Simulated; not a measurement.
Compare A (`O/C=N/CF`) with its isomer B (`OC/N=C\F`).

Isolated molecules relaxed with PBE0-D4/def2-TZVP; ΔE leaves out vibrations. CBS: MP2 limit from def2 TZ/QZ plus the TZ coupled-cluster correction, frozen cores. Double bonds are as drawn, so ΔE can hold a change between cis and trans. Functionals use def2-TZVPP. B3LYP here is the variant with VWN-RPA as its local correlation; programs differ in this. Each species was taken in one conformer, which may not be the lowest.

(1) Which isomer does CCSD(T)/CBS put lower? Give the gap. (An estimate is asked.)

(2) Give E(B) − E(A) in kcal/mol with r2SCAN-D4, CCSD/def2-TZVPP, CCSD(T)/def2-TZVPP, MP2/def2-TZVPP, HF/def2-TZVPP, CCSD(T)/def2-SVP, B3LYP-D4. (Estimate.)

(3) Does the order hold for the free energy at 298.15 K (harmonic terms from PBE0-D4)? (Estimate.)

Largest T1 diagnostic: 0.013.

Results:

(1) Computed: A, by 8.5 kcal/mol.

(2) The program gave: r2SCAN-D4 9.6, CCSD/def2-TZVPP 8.4, CCSD(T)/def2-TZVPP 8.4, MP2/def2-TZVPP 8.7, HF/def2-TZVPP 9.8, CCSD(T)/def2-SVP 9.4, B3LYP-D4 9.3. None reverses the order clearly.

(3) The calculation gave: Yes: G(B) − G(A) = +7.3 kcal/mol, for one conformer each. Modes under 60 cm⁻¹, often nearly free rotors, make the harmonic entropy too high.

Leaving LDA and LC-ωPBE aside and taking each functional with its dispersion term where it has one, the values, not all of them listed here, spread over 0.8 kcal/mol, from revPBE-D4 to r2SCAN0-D4. LDA lies +1.0 kcal/mol from PBE without D4. In def2-TZVPP, CCSD(T) changes the Hartree–Fock value by −1.5 kcal/mol (the triples alone add −0.1 kcal/mol) and MP2 changes it by −1.1 kcal/mol.

Wall-clock times of runs on species here (9 atoms): revPBE-D4/def2-TZVPP single point (2 runs), 2.3 to 2.5 s each; PBE-D4/def2-TZVPP single point (2 runs), 2.9 to 3.1 s each; B3LYP-D4/def2-TZVPP single point (2 runs), 4.1 to 4.4 s each; r2SCAN-D4/def2-TZVPP single point (2 runs), 5.5 to 6.5 s each; PBE0-D4/def2-TZVP relaxation (2 runs), 29 to 57 s each; CCSD(T)/def2-TZVPP single point (2 runs), 2.3 to 2.7 min each. They ran on 2 threads of Arm Neoverse V1. The hosts were shared with other jobs. The program was a development build.
